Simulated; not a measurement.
fcc Al, treated with PBE (PAW).

Numerical settings: plane-wave cutoff 500 eV, 8×20×1 k mesh (along the axes of the cell as run), Fermi–Dirac smearing 0.1 eV, scalar-relativistic PAW data made under PBE.

Task: Predict the surface energy of the (211) face and work function of the (211) face.

Result: 
* **surface energy of the (211) face**: 0.95 J/m²
* **work function of the (211) face**: 4.16 eV

The slab of 24 atoms is relaxed and unreconstructed.

Static lattice: no zero-point or thermal effects.

It cost about 15 core-minutes (a rough figure) of CPU time.
